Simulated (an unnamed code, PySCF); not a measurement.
System: AlH, charge 0, multiplicity 1. 
Coordinates optimised at B3LYP-D3(BJ)/def2-TZVP (unnamed code):
```xyz
2

Al     0.0000     0.0000    -0.1187
H      0.0000     0.0000     1.5432
```
Charge 0, spin multiplicity 1.

Property: atomisation energy (electronic, to ground-state atoms), in kcal/mol. Correlated levels leave the core frozen unless marked. UHF or UKS for open shells. No spin-orbit coupling. No relativistic terms. FCI takes restricted orbitals. The coupled-cluster limit lacks core correlation, which all-electron functionals hold. CBS marks a two-point X^-3 extrapolation of the correlation energy; Hartree-Fock from the larger set (for Q and 5 zeta extrapolated as (X+1)exp(-9√X)).

The Hartree-Fock reference is unstable (checked in the largest basis), which strains HF and MP2. 

```csv
level,program,atomisation energy (kcal/mol)
HF-D3(BJ)/def2-TZVPD,PySCF + dftd3,___
BHLYP-D3(BJ)/def2-TZVPD,unnamed code + dftd3,72.4
BHLYP-D4/def2-TZVPD,unnamed code + dftd4,72.3
MN15/def2-TZVPD,PySCF,75.9
wB97X-V/def2-TZVPD,unnamed code,___
SCS-MP2/aug-cc-pV(D+d)Z,unnamed code,68.8
SCS-MP2/cc-pV(Q+d)Z,unnamed code,73.1
CCSD/def2-SVPD,unnamed code,___
FCI/STO-3G,unnamed code,118.3
"CCSD(T)/CBS(cc-pV(Q+d)Z,cc-pV(5+d)Z)",unnamed code,73.6
```

Complete the blanks.


- HF-D3(BJ)/def2-TZVPD, atomisation energy (kcal/mol): 56.0
- wB97X-V/def2-TZVPD, atomisation energy (kcal/mol): 73.3
- CCSD/def2-SVPD, atomisation energy (kcal/mol): 70.7
